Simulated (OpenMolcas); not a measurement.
# HF/ANO-S-MB run of C6H12 (2-methyl-2-pentene)

We compute the energy of C6H12 (2-methyl-2-pentene). 

Program for the calculation: OpenMolcas 26.06.

**1. The system as given**

C6H12 has 18 atoms, charge 0, and is taken as a singlet. As SMILES, `CCC=C(C)C`. Geometry: relaxed at GFN2-xTB. This is one conformer, not always the lowest.

Some bond lengths: C1–C2 1.530 Å, C2–C3 1.499 Å, C3–C4 1.327 Å, C4–C5 1.502 Å, C4–C6 1.500 Å, C1–H7 1.088 Å, C1–H8 1.088 Å, C1–H9 1.088 Å, C2–H10 1.090 Å, C2–H11 1.093 Å, C3–H12 1.083 Å, C5–H13 1.090 Å, C5–H14 1.087 Å, C5–H15 1.090 Å, C6–H16 1.090 Å, C6–H17 1.090 Å. Some angles: C1–C2–C3 110.8°, C2–C3–C4 127.9°, C3–C4–C5 121.2°, C3–C4–C6 125.3°, C5–C4–C6 113.6°, C1–C2–H10 109.4°, C1–C2–H11 108.9°, C3–C2–H10 111.3°, C3–C2–H11 108.7°, C2–C1–H7 110.5°.

**2. The energy at HF/ANO-S-MB**

File struct.xyz:

```xyz
18

C     -2.131680    -1.191440    -0.577650
C     -0.862280    -1.377250     0.256850
C     -0.326070    -0.054620     0.713700
C      0.725580     0.604830     0.244460
C      1.129420     1.933350     0.817380
C      1.622590     0.130650    -0.860750
H     -2.892260    -0.668980    -0.001550
H     -2.531070    -2.155450    -0.884670
H     -1.913860    -0.604930    -1.467380
H     -0.122320    -1.923400    -0.327810
H     -1.101900    -1.981700     1.135890
H     -0.906280     0.402650     1.506110
H      2.146770     1.880970     1.204630
H      0.465960     2.235690     1.623400
H      1.110140     2.701060     0.044150
H      2.618890    -0.076370    -0.468940
H      1.720990     0.910700    -1.615000
H      1.247360    -0.765750    -1.342830
```

File step1.inp:

```
&GATEWAY
 COORD=struct.xyz
 BASIS=ANO-S-MB
 GROUP=NoSym

&SEWARD

&SCF
 PRORBITALS=1 1
```

Started as:

```console
$ export MOLCAS_MEM=1860
$ pymolcas step1.inp > step1.log
```

Log:

```text
--- Start Module: gateway ---
[...]
--- Stop Module: gateway /rc=_RC_ALL_IS_WELL_ ---
--- Start Module: seward ---
[...]
      Basis functions           42
--- Stop Module: seward /rc=_RC_ALL_IS_WELL_ ---
[...]
--- Start Module: scf ---
[...]
       Convergence after  10 Iterations
[...]
::    Total SCF energy                               -233.6509017574
[...]
      Total spin, S                                     0.0000000000
[...]
      Total electronic charge=   48.000000
      Total            charge=   -0.000000
[...]
      Dipole Moment (debye):
      Origin of the operator (angstrom)=    0.0206    0.0060    0.0776
                   X=  2.1757E-01               Y=  8.3905E-02               Z= -1.5339E-01           Total=  2.7912E-01
      Quadrupole Moment (debye*angstrom):
[...]
--- Stop Module: scf /rc=_RC_ALL_IS_WELL_ ---
[...]
```

Run time: 3.9 s. Hardware: 1 thread of Arm Neoverse V1, shared host; peak memory 0.38 GiB.

**3. What came out**

Level: HF/ANO-S-MB.

| quantity | value |
| --- | --- |
| total energy | -233.65090 Eh |
| dipole moment | 0.28 D |
| HOMO energy | -11.78 eV |
| LUMO energy | 3.63 eV |
| HOMO–LUMO gap | 15.41 eV |

In words: Mulliken charges run from -0.68 on C6 to +0.23 on H16; they depend strongly on the basis.
